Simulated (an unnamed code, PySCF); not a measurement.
Gas-phase reaction (SMILES): CCCCCO + 4 C (CH4) -> 4 CC (C2H6) [ethane] + CO (CH4O) [methanol]; bond separation energy.

Each molecule is optimised on its own at B3LYP-D3(BJ)/def2-TZVP (unnamed code), one conformer each, not searched for the lowest. Correlated levels leave the core frozen unless marked. Spin-orbit coupling is left out. Non-relativistic. CBS marks a two-point X^-3 extrapolation of the correlation energy; Hartree-Fock from the larger set. [CCSD(T)-MP2]/basis is that difference in the basis named. Thermal terms are rigid-rotor harmonic-oscillator values from B3LYP-D3(BJ) frequencies (unnamed code or PySCF) at 298.15 K and 1 atm. 1 Eh = 627.5095 kcal/mol.

```tsv
species	E, RI-MP2/CBS(cc-pVTZ,cc-pVQZ)+[CCSD(T)-MP2]/cc-pVTZ (unnamed code) (Eh)	E, wB97M-V/def2-TZVPD (unnamed code) (Eh)	H - E (Eh)
CCCCCO	-272.66002	-272.93841	0.17431
C (CH4)	-40.46125	-40.49098	0.04840
CC (C2H6)	-79.71807	-79.79204	0.07887
CO (CH4O)	-115.61425	-115.71687	0.05533
```

Q: Work out ΔE and ΔH at 298.15 K at the first level, then ΔH at the second.

A: 
1. ΔE = [4×(-79.71807) + (-115.61425)] - [(-272.66002) + 4×(-40.46125)] = 0.01849 Eh = 11.6 kcal/mol at RI-MP2/CBS(cc-pVTZ,cc-pVQZ)+[CCSD(T)-MP2]/cc-pVTZ.
2. The terms H - E add up to 0.00290 Eh, so ΔH = (0.01849 + (0.00290))×627.5095 = 13.4 kcal/mol.
3. At wB97M-V/def2-TZVPD the same steps give ΔE = 10.9 and ΔH = 12.7 kcal/mol, a shift of -0.7 from the first level.
4. Tabulated enthalpies of formation (CCCCCO -70.4 kcal/mol, CRC Handbook; C (CH4) -17.8 kcal/mol, ATcT 1.112; CC (C2H6) -20.0 kcal/mol, ATcT 1.112; CO (CH4O) -48.0 kcal/mol, ATcT 1.112) give ΔH = 13.6, so the errors are -0.2 and -0.9 kcal/mol; the tables hold anharmonic motion, scalar relativity, and any other conformers, which both levels lack, and core correlation, which the frozen-core level lacks. G2/97 and CRC values are older and not checked against later work.
